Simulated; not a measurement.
System: hcp Re. Method: PBEsol (plane waves, PAW).

Run with plane-wave cutoff 520 eV, 30×30×14 k mesh (along the axes of the cell as run), Fermi–Dirac smearing 0.058 eV (set by the program), no spin polarisation, scalar-relativistic PAW data made under PBE.

Computed at the level's own relaxed cell.

Hill averages of the elastic tensor: K = 391.2 GPa, G = 189.3 GPa. Volume 14.553 Å³/atom, mean atomic mass 186.207 u.

### Question
Work out the density, the sound velocities of a polycrystal and the elastic Debye temperature, and Pugh's ratio at this level.

### Answer
ρ = 1.66054 × 186.207/14.553 = 21.247 g/cm³. v_l = √[(K + 4G/3)/ρ] = 5.504 km/s and v_t = √(G/ρ) = 2.985 km/s. The mean follows from 3/v_m³ = 1/v_l³ + 2/v_t³: v_m = 3.331 km/s. Θ_D = (ħ/k_B) v_m (6π²/V)^(1/3) = 76.38 K Å s/km × 3.331 × 1.5965 Å⁻¹ = 406 K, counting all atoms of the cell. K/G = 2.07, to be set beside Pugh's rough bound of 1.75 between brittle and ductile metals.

The program is a first-principles code.
